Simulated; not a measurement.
The input, for the program:

```yaml
crystal:
  periodic: [false, false, false]
  atoms:
    - {symbol: B, position_ang: [0.000000, 0.000000, 0.041306]}
    - {symbol: C, position_ang: [0.000000, 0.000000, -1.407613]}
    - {symbol: H, position_ang: [0.000000, 0.000000, 1.366306]}
basis:
  gaussian: {orbitals: "6-31G*"}
magnetization: {spin_polarized: false, initial_magnetization: 2}
correlation: {method: fic_mrcisd_q, electrons: outside_noble_gas}
accuracy: high
```

```sh
$ dft run in.yaml --threads 1 --pin off --events-out ev --progress --plain --max-ram 2393MiB
```

Question: One thing in this input was set wrong on purpose, beside settings that are merely unusual. What is the gravest fault, and what does the program do?

Answer: Method needs an active space. How the run ends: refused.
```
Error: this correlation method needs an active space: name one as the reference
```

The CCSD(T)/6-31G* run behind this (3 atoms in its input) lasted 0.03 s of wall time on one thread of Arm Neoverse V2. The host was shared, so the time is rough. The program was a development build.
